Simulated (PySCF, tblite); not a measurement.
# C11H13+: Lewis adducts, part 3 of 4

tblite 0.8.0 and PySCF 2.14.0. Atoms count from 0. Earlier steps stand in the parts before.

## 13. Geometry optimisation with GFN2-xTB

This step treats C11H13F, `CC1=CC=CC=C[C@@]1(F)C1CC1`.

The job: settings as JSON, then the geometry in Å.

```
{"job": {"kind": "relax", "xc": "GFN2-xTB", "basis": "xTB"}, "charge": 0, "multiplicity": 1}
C      0.059900     2.333900    -0.188000
C      0.651400     0.992300    -0.079000
C      2.061000     0.904600    -0.277600
C      2.935800    -0.145100    -0.294500
C      2.679500    -1.508000    -0.021900
C      1.436400    -2.074700     0.261900
C      0.208000    -1.448000     0.395200
C     -0.182600    -0.105900     0.275100
C     -1.617100     0.193500     0.469100
C     -2.607200     0.044300    -0.693600
C     -2.742500    -0.809100     0.507100
H     -0.352200     2.681700     0.788900
H      0.752600     3.085500    -0.527400
H     -0.808700     2.311300    -0.878200
H      2.500300     1.891900    -0.513600
H      3.971800     0.102400    -0.471600
H      3.539000    -2.178000    -0.078200
H      1.445100    -3.165100     0.437800
H     -0.601100    -2.129700     0.692900
H     -1.782300     1.108300     1.069900
H     -3.310700     0.876000    -0.866200
H     -2.214700    -0.418100    -1.608200
H     -2.507400    -1.855800     0.433600
H     -3.563500    -0.604000     1.204900
F     -0.010400    -0.391600    -1.049200
```

The log of the run:

```text
step      E/eV     max force
  0    -943.79663    9.130
  1    -945.87175    3.912
  2    -946.58235    2.376
  3    -946.93154    1.190
  4    -947.04870    0.815
  5    -947.13554    0.743
  6    -947.20751    0.591
  7    -947.26981    0.486
  8    -947.31500    0.460
  9    -947.35363    0.441
 10    -947.39634    0.441
 11    -947.44312    0.489
 12    -947.48801    0.427
 13    -947.53135    0.481
 14    -947.57351    0.424
 15    -947.60921    0.447
 16    -947.63853    0.372
 17    -947.65689    0.256
 18    -947.66788    0.226
 19    -947.67842    0.234
 20    -947.68905    0.313
 21    -947.69804    0.247
 22    -947.70364    0.131
 23    -947.70695    0.113
 24    -947.71002    0.186
 25    -947.71371    0.210
 26    -947.71754    0.142
 27    -947.72068    0.114
 28    -947.72363    0.116
 29    -947.72777    0.191
 30    -947.73383    0.242
 31    -947.74133    0.208
 32    -947.74917    0.221
 33    -947.75727    0.236
 34    -947.76698    0.240
 35    -947.78096    0.315
 36    -947.79915    0.308
 37    -947.81683    0.368
 38    -947.83183    0.335
 39    -947.84317    0.352
 40    -947.85570    0.379
 41    -947.86888    0.280
 42    -947.88627    0.250
 43    -947.89546    0.267
 44    -947.90589    0.237
 45    -947.91218    0.166
 46    -947.91717    0.128
 47    -947.92027    0.155
 48    -947.92269    0.124
 49    -947.92559    0.120
 50    -947.93081    0.117
 51    -947.93396    0.121
 52    -947.93776    0.105
 53    -947.94154    0.118
 54    -947.94641    0.147
 55    -947.95178    0.168
 56    -947.95769    0.170
 57    -947.96390    0.171
 58    -947.97082    0.178
 59    -947.97850    0.187
 60    -947.98644    0.201
 61    -947.99317    0.182
 62    -947.99725    0.258
 63    -948.00246    0.153
 64    -948.00600    0.122
 65    -948.00884    0.093
 66    -948.01033    0.088
 67    -948.01187    0.076
 68    -948.01319    0.075
 69    -948.01471    0.071
 70    -948.01594    0.069
 71    -948.01672    0.049
 72    -948.01721    0.046
 73    -948.01766    0.046
 74    -948.01818    0.052
 75    -948.01870    0.059
 76    -948.01921    0.064
 77    -948.01970    0.061
 78    -948.02020    0.047
 79    -948.02068    0.046
 80    -948.02119    0.049
 81    -948.02176    0.049
 82    -948.02239    0.070
 83    -948.02301    0.074
 84    -948.02356    0.053
 85    -948.02411    0.050
 86    -948.02471    0.062
 87    -948.02534    0.060
 88    -948.02589    0.048
 89    -948.02631    0.044
 90    -948.02666    0.044
 91    -948.02699    0.048
 92    -948.02731    0.054
 93    -948.02766    0.043
 94    -948.02802    0.042
 95    -948.02835    0.054
 96    -948.02860    0.037
 97    -948.02880    0.023
 98    -948.02900    0.030
 99    -948.02924    0.041
100    -948.02949    0.040
101    -948.02969    0.024
102    -948.02985    0.024
103    -948.02998    0.025
104    -948.03011    0.025
105    -948.03024    0.021
106    -948.03034    0.019
107    -948.03044    0.019
108    -948.03054    0.022
109    -948.03064    0.020
110    -948.03076    0.026
111    -948.03090    0.027
112    -948.03105    0.024
113    -948.03116    0.023
114    -948.03123    0.015
115    -948.03129    0.016
116    -948.03136    0.020
117    -948.03144    0.022
118    -948.03151    0.021
119    -948.03157    0.015
120    -948.03163    0.015
121    -948.03169    0.023
122    -948.03175    0.013
123    -948.03178    0.012
124    -948.03181    0.011
125    -948.03184    0.013
126    -948.03186    0.011
127    -948.03189    0.010
128    -948.03191    0.012
129    -948.03193    0.008
```

Relaxation path: (not every step is listed)

```
step  energy from step 0 (eV)  largest force (eV/Å)
   0                   0.0000                9.1297
   1                  -2.0751                3.9123
   2                  -2.7857                2.3763
   3                  -3.1349                1.1902
   4                  -3.2521                0.8148
   5                  -3.3389                0.7432
   6                  -3.4109                0.5910
   7                  -3.4732                0.4862
   8                  -3.5184                0.4597
  19                  -3.8818                0.2343
  30                  -3.9372                0.2415
  41                  -4.0722                0.2804
  52                  -4.1411                0.1050
  63                  -4.2058                0.1534
  74                  -4.2215                0.0524
  85                  -4.2275                0.0505
  96                  -4.2320                0.0374
 107                  -4.2338                0.0194
 118                  -4.2349                0.0215
 124                  -4.2352                0.0112
 125                  -4.2352                0.0125
 126                  -4.2352                0.0111
 127                  -4.2353                0.0104
 128                  -4.2353                0.0117
 129                  -4.2353                0.0082
```

Close pairs (by a distance rule), those that changed most:

```
  bond  before (Å)  after (Å)  change (Å)
 C6–C7       1.403      1.499      +0.096
 C1–C7       1.424      1.510      +0.087
 C1–C2       1.426      1.346      -0.081
 C2–C3       1.367      1.431      +0.064
 C3–C4       1.413      1.351      -0.063
 C5–C6       1.385      1.340      -0.045
C7–F24       1.366      1.407      +0.041
 C7–C8       1.478      1.517      +0.038
```

The next job starts from the end point, and lists it.

## 14. Harmonic vibrations with GFN2-xTB

The job: settings as JSON, then the geometry in Å.

```
{"job": {"kind": "ir", "xc": "GFN2-xTB", "basis": "xTB"}, "charge": 0, "multiplicity": 1}
C      0.067459     2.280197     0.208057
C      0.666479     0.951003    -0.128199
C      1.931776     0.842187    -0.572893
C      2.671947    -0.359709    -0.806616
C      2.530555    -1.514314    -0.120341
C      1.601270    -1.712092     0.949257
C      0.409745    -1.110611     1.067628
C     -0.201195    -0.280594    -0.020203
C     -1.664974     0.000406     0.259634
C     -2.601618     0.332243    -0.862357
C     -2.703527    -0.991921    -0.169741
H     -0.243860     2.306071     1.252065
H      0.794097     3.072991     0.049672
H     -0.809547     2.475101    -0.407481
H      2.471714     1.758981    -0.778036
H      3.489108    -0.278138    -1.511841
H      3.235385    -2.315375    -0.299721
H      1.909053    -2.401388     1.725970
H     -0.191983    -1.253439     1.953344
H     -1.818812     0.497185     1.209453
H     -3.370072     1.070803    -0.688572
H     -2.197087     0.342167    -1.862835
H     -2.368707    -1.865949    -0.705901
H     -3.540977    -1.172099     0.487117
F     -0.125895    -0.980966    -1.238120
```

The log of the run:

```text
mode    cm-1     km/mol
  1      68.8      0.33
  2      83.9      0.11
  3     147.0      1.26
  4     163.6      0.21
  5     187.2      0.39
  6     222.0      0.86
  7     245.9      1.87
  8     275.6      0.83
  9     302.1      1.13
 10     350.1      3.02
 11     366.6      2.46
 12     404.8      2.86
 13     465.5      3.30
 14     488.7      1.56
 15     512.6      3.11
 16     585.2      1.90
 17     648.9      6.15
 18     711.5     10.46
 19     725.8     15.54
 20     804.5      0.69
 21     807.8      6.53
 22     826.1     12.73
 23     860.2      0.31
 24     867.6      4.08
 25     903.3      1.79
 26     923.1      0.70
 27     937.1     45.52
 28     962.5      3.88
 29     988.9      4.95
 30    1002.2     11.52
 31    1016.1      1.56
 32    1026.1      5.91
 33    1050.6     27.26
 34    1077.5      0.34
 35    1080.8      2.13
 36    1099.5     14.34
 37    1108.8      0.26
 38    1125.1      3.63
 39    1150.7      5.74
 40    1158.2      0.45
 41    1200.1     12.07
 42    1225.7      3.77
 43    1242.2      2.42
 44    1252.4      0.53
 45    1315.2      0.64
 46    1344.6      1.29
 47    1383.0      1.51
 48    1399.9      6.48
 49    1408.2      1.63
 50    1433.6      0.04
 51    1474.6      5.88
 52    1483.3      7.16
 53    1488.3      0.01
 54    1561.5     12.55
 55    1650.3      2.04
 56    1654.9      6.34
 57    3000.3     18.12
 58    3018.3     16.76
 59    3037.4      7.59
 60    3042.5     20.09
 61    3044.9     46.96
 62    3048.7     17.05
 63    3051.6     39.22
 64    3065.7     79.63
 65    3076.0     32.60
 66    3083.2     26.50
 67    3089.8     30.95
 68    3103.5     10.02
 69    3118.2     41.23
ZPE 538.501  H(298)-E 570.826  G(298)-E 444.150 kJ/mol  S 424.87 J/(mol K)
```

Which atoms move in the most intense modes:

```
cm⁻¹  km/mol                        atoms
 937    45.5                      C7 35 %
1051    27.3  H22 14 %, C7 14 %, H12 11 %
3045    47.0           H12 74 %, H14 11 %
3052    39.2           H15 52 %, H16 28 %
3066    79.6           H16 55 %, H15 29 %
3076    32.6                     H18 83 %
3090    30.9           H23 72 %, H21 11 %
3118    41.2           H22 53 %, H21 20 %
```

## 15. Relaxing the molecule at PBE0-D3(BJ)/def2-SVP

This step treats C11H13F, `CC1=CC=CC=C[C@@]1(F)C1CC1`.

Settings changed since step 14:

```diff
@@ -1,2 +1,2 @@
-{"job": {"kind": "ir", "xc": "GFN2-xTB", "basis": "xTB"}, "charge": 0, "multiplicity": 1}
+{"job": {"xc": "PBE0", "basis": "def2-SVP", "d3": "d3bj", "grid": 1, "kind": "geom"}, "charge": 0, "multiplicity": 1}
 C      0.067459     2.280197     0.208057
```

The log of the run:

```text
step   0  E = -525.80213322  max force = 0.014903
step   1  E = -525.80541387  max force = 0.002144
step   2  E = -525.80549602  max force = 0.000395
step   3  E = -525.80550541  max force = 0.000177
optimisation converged
```

Run time: 66 s. Hardware: 1 thread of AMD EPYC 9R45, shared host; peak memory 1.3 GiB.

The steps of the relaxation:

```
step  energy from step 0 (eV)  largest force component (eV/Å)
   0                   0.0000                          0.7663
   1                  -0.0893                          0.1102
   2                  -0.0915                          0.0203
   3                  -0.0918                          0.0091
```

Close pairs (by a distance rule), those that changed most:

```
   bond  before (Å)  after (Å)  change (Å)
  C1–C2       1.346      1.362      +0.017
  C5–C6       1.340      1.355      +0.015
  C3–C4       1.351      1.365      +0.015
 C6–H18       1.080      1.094      +0.014
C10–H22       1.079      1.092      +0.013
 C9–H21       1.079      1.092      +0.013
C10–H23       1.079      1.093      +0.013
 C9–H20       1.080      1.093      +0.013
```

The next job starts from the end point, and lists it.

```
                         at the end point                value
  point group (found at 0.08 Å tolerance)                   C1
rotational constants (GHz, main isotopes)  1.613, 0.821, 0.662
                        dipole moment (D)                 1.81
```

## 16. Single point (C11H13F): wB97X-D3(BJ)/ma-def2-SVP

Geometry: PBE0-D3(BJ)/def2-SVP.

The job: settings as JSON, then the geometry in Å.

```
{"job": {"kind": "sp", "xc": "wB97X", "basis": "ma-def2-SVP", "d3": "d3bj", "grid": 2}, "charge": 0, "multiplicity": 1}
C      0.088231     2.292795     0.139833
C      0.663278     0.942943    -0.159554
C      1.936496     0.819691    -0.628687
C      2.713224    -0.368730    -0.810633
C      2.566103    -1.544712    -0.132543
C      1.586008    -1.791948     0.880543
C      0.391265    -1.166621     1.017727
C     -0.214347    -0.281059    -0.025165
C     -1.657237     0.033257     0.312758
C     -2.625993     0.372341    -0.776113
C     -2.722554    -0.947726    -0.067854
H     -0.229292     2.368255     1.192342
H      0.829701     3.083193    -0.038679
H     -0.804556     2.497719    -0.471310
H      2.451061     1.753965    -0.881350
H      3.589248    -0.273868    -1.459941
H      3.330915    -2.313002    -0.280128
H      1.843405    -2.548202     1.630066
H     -0.219503    -1.372731     1.901923
H     -1.779426     0.546389     1.271142
H     -3.383665     1.134024    -0.575666
H     -2.241936     0.357865    -1.798753
H     -2.402353    -1.832963    -0.621522
H     -3.547602    -1.108936     0.630061
F     -0.217962    -0.951575    -1.252861
```

The log of the run:

```text
coarse grid: 21096 points
cycle   1  E = -526.4880681235  dE =  2.503e+00  |g| = 5.735e-01  |ddm| = 1.451e+01
cycle   2  E = -526.5104052625  dE = -2.234e-02  |g| = 5.896e-01  |ddm| = 3.164e+00
cycle   3  E = -526.5682275101  dE = -5.782e-02  |g| = 7.023e-02  |ddm| = 2.159e+00
cycle   4  E = -526.5694992452  dE = -1.272e-03  |g| = 3.048e-02  |ddm| = 5.408e-01
cycle   5  E = -526.5697615949  dE = -2.623e-04  |g| = 8.130e-03  |ddm| = 1.892e-01
cycle   6  E = -526.5697956355  dE = -3.404e-05  |g| = 3.563e-03  |ddm| = 7.022e-02
cycle   7  E = -526.5698070481  dE = -1.141e-05  |g| = 1.582e-03  |ddm| = 3.910e-02
cycle   8  E = -526.5698106042  dE = -3.556e-06  |g| = 5.100e-04  |ddm| = 2.884e-02
final grid: 204728 points
cycle   9  E = -526.6368650878  dE = -3.927e-05  |g| = 3.822e-03  |ddm| = 2.155e-01
cycle  10  E = -526.6368667392  dE = -1.651e-06  |g| = 3.269e-03  |ddm| = 5.252e-02
cycle  11  E = -526.6368685675  dE = -1.828e-06  |g| = 4.583e-04  |ddm| = 1.226e-02
cycle  12  E = -526.6368686160  dE = -4.859e-08  |g| = 2.384e-04  |ddm| = 3.515e-03
cycle  13  E = -526.6368686329  dE = -1.690e-08  |g| = 4.860e-05  |ddm| = 2.726e-03
cycle  14  E = -526.6368686346  dE = -1.652e-09  |g| = 2.949e-05  |ddm| = 4.590e-04
converged SCF energy = -526.6368686346
```

Run time: 21 s. Hardware: 1 thread of AMD EPYC 9R45, shared host; peak memory 1.5 GiB.

## 17. Single point (F−): wB97X-D3(BJ)/ma-def2-SVP

Geometry: atom.

The job: settings as JSON, then the geometry in Å.

```
{"job": {"kind": "sp", "xc": "wB97X", "basis": "ma-def2-SVP", "d3": "d3bj", "grid": 2}, "charge": -1, "multiplicity": 1}
F      0.000000     0.000000     0.000000
```

The log of the run:

```text
coarse grid: 1088 points
cycle   1  E = -99.6468795247  dE = -1.970e-01  |g| = 7.742e-01  |ddm| = 3.991e-01
cycle   2  E = -99.5427245317  dE =  1.042e-01  |g| = 1.192e+00  |ddm| = 1.098e+00
cycle   3  E = -99.7687874726  dE = -2.261e-01  |g| = 3.330e-02  |ddm| = 5.692e-01
cycle   4  E = -99.7689355574  dE = -1.481e-04  |g| = 1.490e-02  |ddm| = 2.511e-02
cycle   5  E = -99.7689662361  dE = -3.068e-05  |g| = 4.641e-04  |ddm| = 9.479e-03
cycle   6  E = -99.7689662681  dE = -3.194e-08  |g| = 2.772e-05  |ddm| = 3.081e-04
final grid: 11608 points
cycle   7  E = -99.7846088574  dE = -7.421e-07  |g| = 4.158e-03  |ddm| = 3.552e-03
cycle   8  E = -99.7846072639  dE =  1.594e-06  |g| = 5.282e-03  |ddm| = 4.561e-03
cycle   9  E = -99.7846116130  dE = -4.349e-06  |g| = 3.537e-05  |ddm| = 2.477e-03
cycle  10  E = -99.7846116134  dE = -3.204e-10  |g| = 2.461e-06  |ddm| = 3.692e-05
converged SCF energy = -99.7846116134
```

Wall time 0.04 s (1 thread of AMD EPYC 9R45, shared host).

[end of part 3 of 4]
